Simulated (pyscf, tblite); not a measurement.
Routes from `[F][SiH2]` [doublet] + `[H][H]`

Candidate steps break at most two bonds and form at most two. Each was searched with GFN2-xTB (tblite) first. Single points on ωB97X-D3(BJ)/def2-SVP structures (PySCF, gas phase). Energies: ωB97M-D3(BJ)/def2-TZVP, kcal/mol, from the separated reactants, doublet surface; ΔG‡ with ideal gas, 1 atm, RRHO with modes under 100 cm⁻¹ raised to 100, one conformer, R ln 2 for chiral ones without a mode under 150 cm⁻¹.

| products | type | ΔE‡ | ΔE | ΔG‡ 298 K | ΔG‡ 900 K | ν‡ (cm⁻¹) |
|---|---|---|---|---|---|---|
| F–SiH₃ + H• | hydrogen abstraction | 14.8 | +9.0 | 20.1 | 35.8 | 1118i |
| SiH₃• + HF | four-centre exchange | 51.4 | +23.8 | 60.2 | 77.3 | 1195i |
| F–SiH: [singlet] + H₂ + H• | concerted fragmentation | 61.0 | +59.7 | 64.2 | 77.0 | 748i |

Candidates for which no direct saddle was found, with how the search ended (this doesn't prove that none exists):
- SiH₂ [triplet, not its singlet ground state] + HF + H•: products over 85 kcal/mol up at GFN2-xTB; not searched further

Plain bond fissions and candidates not yet searched are not listed, and one of them may be faster. Each barrier is that of the saddle found; lower ones may exist.
